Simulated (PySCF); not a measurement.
An unknown gives this computed stick spectrum. Theory: PySCF, TDDFT CAM-B3LYP/def2-SVPD, vertical, gas phase, core orbitals frozen in the response. Geometries: GFN2-xTB, one conformer each.

| state | ν̃ (cm⁻¹) | f | main configurations (H = HOMO, L = LUMO) |
| --- | --- | --- | --- |
| S1 | 54840 | 0.0071 | H→L (89%) |
| S2 | 63280 | 0.017 | H→L+1 (74%) |
| S3 | 65470 | 0.014 | H-1→L (58%), H→L+2 (21%) |
| S4 | 65590 | 0.034 | H→L+2 (41%), H-1→L (31%), H→L+3 (14%) |
| S5 | 68260 | 0.0054 | H→L+3 (66%), H→L+2 (25%) |
| S6 | 69140 | 0.018 | H-1→L+1 (89%) |
| S7 | 72080 | 0.0024 | H→L+4 (65%) |
| S8 | 72650 | 0.0075 | H-1→L+2 (39%), H-2→L (21%), H-1→L+3 (13%) |

Question: Which structure fits? All have the formula C4H8O.
A. `C=C(C)OC`
B. `OC1CCC1`
C. `C1(CC1)OC`
D. `C/C=C/OC`

Answer: B. Its S1 lies at 6.80 eV; the nearest of the others has S1 at 6.45 eV. S1 is HOMO→LUMO (89%). Löwdin shares by element: HOMO oxygen 45%, carbon 30% or more, hydrogen 7% or more (atoms not listed hold the other 17%); LUMO oxygen 31%, hydrogen 28% or more, carbon 13% or more (atoms not listed hold the other 28%). At the same level the other candidates give, for their lowest levels:
- `C=C(C)OC`: 6.45 eV (f 0.031); 7.11 eV (f 0.009); 7.12 eV (f 0.311); 7.46 eV (f 0.004); 7.96 eV (f 0.013); T1 4.56 eV; HOMO -7.97, LUMO 1.40 eV
- `COC1CC1`: 7.17 eV (f 0.013); 7.71 eV (f 0.012); 7.87 eV (f 0.020); 8.08 eV (f 0.014); 8.21 eV (f 0.008); T1 7.03 eV; HOMO -8.67, LUMO 1.51 eV
- `C/C=C/OC`: 6.32 eV (f 0.020); 6.65 eV (f 0.000); 6.95 eV (f 0.008); 7.03 eV (f 0.328); 7.70 eV (f 0.003); T1 4.42 eV; HOMO -7.74, LUMO 1.45 eV

The values belong to the conformer `[OH:1][CH:2]1[CH2:3][CH2:4][CH2:5]1`: H–O1–C2–C3 68°.
Triplets come from the Tamm–Dancoff approximation.

Time and hardware: 4 timed runs behind this (TDDFT CAM-B3LYP/def2-SVPD; inputs of 13 atoms) needed 18 to 23 s of wall time each, on one thread (processor not recorded).
